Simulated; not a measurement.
Input for the program: R-r2SCAN/def2-TZVPP on C2H7N (SMILES CNC), a point of a torsion scan.

Input:
```yaml
crystal:
  periodic: [false, false, false]
  atoms:
    - {symbol: C, position_ang: [1.26468354, 0.15784158, 0.02054675]}
    - {symbol: N, position_ang: [-0.07215966, -0.05521567, -0.50926816]}
    - {symbol: C, position_ang: [-0.56238246, -1.39639713, -0.26783124]}
    - {symbol: H, position_ang: [1.87357184, -0.75672564, 0.02171343]}
    - {symbol: H, position_ang: [1.17546279, 0.48424262, 1.06037083]}
    - {symbol: H, position_ang: [1.77626852, 0.93592520, -0.53972425]}
    - {symbol: H, position_ang: [-0.06853973, 0.11078646, -1.51200229]}
    - {symbol: H, position_ang: [0.08945910, -2.18308810, -0.67919105]}
    - {symbol: H, position_ang: [-1.55385914, -1.49649365, -0.70597920]}
    - {symbol: H, position_ang: [-0.64214149, -1.54962463, 0.80912332]}
basis:
  gaussian:
    orbitals: def2-TZVPP
hamiltonian:
  xc: {name: r2SCAN}
scf: {lower_state_search: off}
```

The log:

```
WARN dft: RAYON_NUM_THREADS=1 ignored (pool sized by the plan → 1); use --threads N
Functional definition: r2SCAN
these checks for a lower state are left out or cut short: stability, starts, cluster_reference, orbital_swaps, neighbouring_geometries, increment
integrals: 0.07 GiB planned
928 factors; their error is unknown
mean field: 0.73 GiB planned
mean field evaluation 1: about -3666.7010 eV, gradient 6.7e1 eV
mean field evaluation 2: about -3654.2065 eV, gradient 9.8e1 eV
mean field evaluation 4: about -3676.9416 eV, gradient 5.9e0 eV
mean field evaluation 8: about -3677.0133 eV, gradient 5.6e-2 eV
mean field evaluation 16: about -3676.9859 eV, gradient 1.7e-4 eV
mean field -3676.98585064 eV, -135.1267376603 hartree, gradient 7.9e-6 eV, S^2 0.000000; 0 other end points of the search recorded, 0 dependent functions left out
reference -3676.98586145 eV, -135.1267380576 hartree; 13, 13 occupied and 178, 178 virtual orbitals, 928 factors
Total energy: -3676.98586145 eV, -135.1267380576 hartree
Checks for a lower state left out: stability, starts, cluster_reference, orbital_swaps, neighbouring_geometries, increment
```

The calculation finished and met its thresholds.

Cost: around 2.3 core-seconds (rough).
